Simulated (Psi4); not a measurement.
# HF/3-21G run of CH4BN (SMILES [BH3-][N+]#C)

Aim: the vertical electron affinity of CH4BN at HF/3-21G, from 2 runs. 

Program for the calculation: Psi4 1.11.

## 1. The structure to begin with

CH4BN has 7 atoms, charge 0, and is taken as a singlet. As SMILES, `[BH3-][N+]#C`. The shape is that of a GFN2-xTB optimisation.

Bond lengths: B1–N2 1.446 Å, N2–C3 1.149 Å, B1–H4 1.191 Å, B1–H5 1.191 Å, B1–H6 1.191 Å, C3–H7 1.052 Å. Angles: B1–N2–C3 179.8°, N2–B1–H4 105.9°, N2–B1–H5 105.9°, N2–B1–H6 105.8°, N2–C3–H7 179.8°, H4–B1–H5 112.8°, H4–B1–H6 112.8°, H5–B1–H6 112.8°.

## 2. Energy and forces at HF/3-21G

ch4bn.in

```
memory 1600 mb

molecule {
  0 1
  B     -0.679270     0.619350    -0.271430
  N      0.343100    -0.317340     0.137940
  C      1.158210    -1.058740     0.463380
  H     -1.600190    -0.041380    -0.638300
  H     -0.196850     1.266380    -1.147890
  H     -0.931780     1.266950     0.696120
  H      1.906790    -1.735220     0.760180
  symmetry c1
  no_reorient
  no_com
}

set globals {
  basis 3-21G
  puream true
  e_convergence 1e-09
  d_convergence 1e-08
  scf_type pk
}

E, wfn = gradient("scf", return_wfn=True)
oeprop(wfn, "MAYER_INDICES", "DIPOLE", "LOWDIN_CHARGES", title="SCF")
```

Command:

```console
psi4 -n 1 ch4bn.in ch4bn.out
```

ch4bn.out:

```text
[...]
  Running in c1 symmetry.
[...]
  Nuclear repulsion =   59.851435501977981
[...]
  Multiplicity = 1
[...]
  Nalpha       = 11
  Nbeta        = 11
[...]
    Number of basis functions: 35
[...]
   @RHF iter   1:  -118.52731471702270   -7.89745e-01   9.42096e-03 ADIIS/DIIS
[...]
   @RHF iter  10:  -118.59848831927914   -1.64846e-12   9.53618e-09 DIIS
[...]
    Orbital Energies [Eh]
    ---------------------
    Doubly Occupied:
       1A    -15.628699     2A    -11.322482     3A     -7.478097
       4A     -1.349527     5A     -0.913519     6A     -0.831030
       7A     -0.607802     8A     -0.607770     9A     -0.550620
      10A     -0.401370    11A     -0.401334
[...]
  @RHF Final Energy:  -118.59848831927914
   => Energetics <=
    Nuclear Repulsion Energy =             59.8514355019779813
    One-Electron Energy =                -276.7153486688520729
    Two-Electron Energy =                  98.2654248475949430
    Total Energy =                       -118.5984883192791415
[...]
  -Total Gradient:
     Atom            X                  Y                   Z
    ------   -----------------  -----------------  -----------------
       1        0.044511026065    -0.040604052667     0.017708237197
       2       -0.095340550286     0.086897055553    -0.037979078652
       3        0.040326703633    -0.036903740890     0.016250319732
       4        0.008292084290     0.002250401383     0.003298826313
       5       -0.000899040913    -0.006281529989     0.006587646603
       6        0.004017124172    -0.006425151875    -0.005389395347
       7       -0.000907346962     0.001067018485    -0.000476555846
[...]
 Multipole Moments:
 ------------------------------------------------------------------------------------
     Multipole            Electronic (a.u.)      Nuclear  (a.u.)        Total (a.u.)
 ------------------------------------------------------------------------------------
 L = 1.  Multiply by 2.5417464519 to convert [e a0] to [Debye]
 Dipole X            :         -7.8225427            9.6991705            1.8766278
 Dipole Y            :          7.2094441           -8.9201498           -1.7107057
 Dipole Z            :         -3.1419591            3.8906059            0.7486469
 Magnitude           :                                                    2.6473984
[...]
```

Run time: 1.4 s. Hardware: 1 thread of Intel Xeon 6975P-C (Granite Rapids), shared host; peak memory 0.18 GiB.

## 3. The doublet anion: the energy at UHF/3-21G

ch4bn.xyz

```xyz
7
CH4BN
B     -0.679270     0.619350    -0.271430
N      0.343100    -0.317340     0.137940
C      1.158210    -1.058740     0.463380
H     -1.600190    -0.041380    -0.638300
H     -0.196850     1.266380    -1.147890
H     -0.931780     1.266950     0.696120
H      1.906790    -1.735220     0.760180
```

calc.py

```python
import psi4

psi4.set_memory(1600000000)
psi4.set_num_threads(1)
psi4.set_output_file('run.log', False)

with open('ch4bn.xyz') as f:
    atoms = ''.join(f.readlines()[2:])
geom = psi4.geometry('-1 2\n' + atoms + 'symmetry c1\nno_reorient\nno_com')

psi4.set_options({
    'basis': '3-21G',
    'reference': 'uhf',
    'puream': True,
    'e_convergence': 1e-09,
    'd_convergence': 1e-08,
    'scf_type': 'pk',
    'maxiter': 200,
})

e, wfn = psi4.energy('hf', return_wfn=True)
psi4.oeprop(wfn, 'LOWDIN_CHARGES', 'WIBERG_LOWDIN_INDICES', 'QUADRUPOLE', title='HF')
print('E =', round(e, 9))
for k, v in sorted(psi4.core.scalar_variables().items()):
    print(f'{k:45s} {v:18.10f}')
```

Command:

```console
python calc.py
```

run.log:

```text
[...]
  Running in c1 symmetry.
[...]
  Nuclear repulsion =   59.851435501977981
[...]
  Multiplicity = 2
[...]
  Nalpha       = 12
  Nbeta        = 11
[...]
    Number of basis functions: 35
[...]
   @UHF iter   1:  -118.43065312461009   -6.93083e-01   1.02590e-02 DIIS/ADIIS
[...]
   @UHF iter  17:  -118.51349019714597   -6.82121e-13   6.65062e-09 DIIS
[...]
   @S^2 Observed:                7.592159108E-01
[...]
    Orbital Energies [Eh]
    ---------------------
    Alpha Occupied:
       1A    -15.242974     2A    -10.947699     3A     -7.256282
       4A     -1.011351     5A     -0.623789     6A     -0.520100
       7A     -0.370892     8A     -0.325181     9A     -0.295216
      10A     -0.195033    11A     -0.169955    12A      0.044260
    Alpha Virtual:
      13A      0.425290    14A      0.459998    15A      0.533921
      16A      0.588138    17A      0.598880    18A      0.711284
      19A      0.794922    20A      0.873971    21A      0.875023
      22A      0.998820    23A      1.118595    24A      1.181821
      25A      1.219370    26A      1.488967    27A      1.668278
[...]
  @UHF Final Energy:  -118.51349019714597
   => Energetics <=
    Nuclear Repulsion Energy =             59.8514355019779813
    One-Electron Energy =                -283.1781860618148130
    Two-Electron Energy =                 104.8132603626908548
    Total Energy =                       -118.5134901971459698
  UHF NO Occupations:
  HONO-2 :   10  A 1.9985713
  HONO-1 :   11  A 1.9978756
[...]
 Multipole Moments:
 ------------------------------------------------------------------------------------
     Multipole            Electronic (a.u.)      Nuclear  (a.u.)        Total (a.u.)
 ------------------------------------------------------------------------------------
 L = 1.  Multiply by 2.5417464519 to convert [e a0] to [Debye]
 Dipole X            :         -8.9323589            9.6991705            0.7668116
 Dipole Y            :          8.2276673           -8.9201498           -0.6924825
 Dipole Z            :         -3.5335290            3.8906059            0.3570770
 Magnitude           :                                                    1.0931770
 L = 2.  Multiply by 1.3450342976 to convert [e a0^2] to [Debye ang]
 Quadrupole XX       :        -85.0430447           65.2904367          -19.7526080
 Quadrupole XY       :         53.7929595          -53.1925613            0.6003981
[...]
```

The script printed:

```text
E = -118.513490197
CURRENT ENERGY                                   -118.5134901971
CURRENT REFERENCE ENERGY                         -118.5134901971
DD SOLVATION ENERGY                                 0.0000000000
HF KINETIC ENERGY                                 118.9127310451
HF POTENTIAL ENERGY                              -237.4262212423
HF TOTAL ENERGY                                  -118.5134901971
HF VIRIAL RATIO                                     1.9966425727
NUCLEAR REPULSION ENERGY                           59.8514355020
ONE-ELECTRON ENERGY                              -283.1781860618
PCM POLARIZATION ENERGY                             0.0000000000
PE ENERGY                                           0.0000000000
SCF ITERATION ENERGY                             -118.5134901971
SCF ITERATIONS                                     17.0000000000
SCF TOTAL ENERGY                                 -118.5134901971
TWO-ELECTRON ENERGY                               104.8132603627
```

It took 1.3 s on 1 thread of Intel Xeon 6975P-C (Granite Rapids), shared host; peak memory 0.18 GiB.

## 4. Results

Level: HF/3-21G.

| quantity | value |
| --- | --- |
| singlet CH4BN: total energy | -118.59849 Eh |
| singlet CH4BN: dipole moment | 6.73 D |
| singlet CH4BN: HOMO energy | -10.92 eV |
| singlet CH4BN: LUMO energy | 3.39 eV |
| singlet CH4BN: HOMO–LUMO gap | 14.31 eV |
| singlet CH4BN: largest force on an atom | 6.915 eV/Å |
| doublet anion: total energy | -118.51349 Eh |
| doublet anion: HOMO energy (highest over α and β) | 1.20 eV |
| doublet anion: LUMO energy (lowest over α and β) | 11.57 eV |
| doublet anion: ⟨S²⟩ | 0.759 |
| vertical electron affinity (to the doublet anion) | -2.313 eV |

The anion lies 2.31 eV (53 kcal/mol) above the neutral: the electron isn't bound at this level, and such a value depends on the basis. Without diffuse functions anions come out too high. Hartree–Fock misses the correlation that binds many anions. The largest force (singlet CH4BN) is 6.91 eV/Å: the shape isn't a stationary point for this species at this level. The HOMO (doublet anion) lies at positive energy, 1.20 eV: the electron is unbound at this level or held by a compact basis; values depend on the basis.
